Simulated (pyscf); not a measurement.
H₃C–ZnH + H atom (H•) → methane (CH₄) + ZnH•, a substitution at C (doublet surface; C–Zn broken, C–H formed). Single points on ωB97X-D3(BJ)/def2-SVP structures (PySCF, gas phase). MP2 and CC: frozen core, UHF for open shells. ΔMP2 is the change of the MP2 total energy from the triple- to the quadruple-zeta basis. Energies in kJ/mol from the separated reactants.

AM1 to PM7: differences of heats of formation from MOPAC. Open shells are spin-unrestricted. 

Task: In single points PM7 puts the saddle at 65.5 kJ/mol and the reaction energy at -123.4 kJ/mol. Should these be trusted to within a few kcal/mol? Compare with CCSD(T)/def2-TZVPP + ΔMP2(QZVPP).

Result: CCSD(T)/def2-TZVPP + ΔMP2(QZVPP) gives ΔE‡ = 75.4 kJ/mol and ΔE = -136.6 kJ/mol. PM7 lies 9.9 kJ/mol under it in the barrier and 13.2 kJ/mol over it in the reaction energy, so the barrier agrees to within 12.6 kJ/mol (3 kcal/mol) and the reaction energy falls just outside. That excess is too small to settle whether PM7 holds to this margin here, since the comparison level may itself be off by a few kcal/mol. CCSD(T)/def2-TZVPP + ΔMP2(QZVPP) has limits of its own. Abstraction by the radical was not located in this set and often lies lower. This is the saddle that the search found; another between the same sides may lie lower. The angle at the attacked C is 180°. The CCSD(T) − MP2 part came from the unnamed code, without density fitting, on the same reference. The frozen core leaves the outer d or s,p core shells of the metals and heavy elements correlated in the MP2 and CC values, and def2-TZVPP describes them poorly, which can shift differences by a few kcal/mol. In the def2 sets elements up to Kr have no core potential.
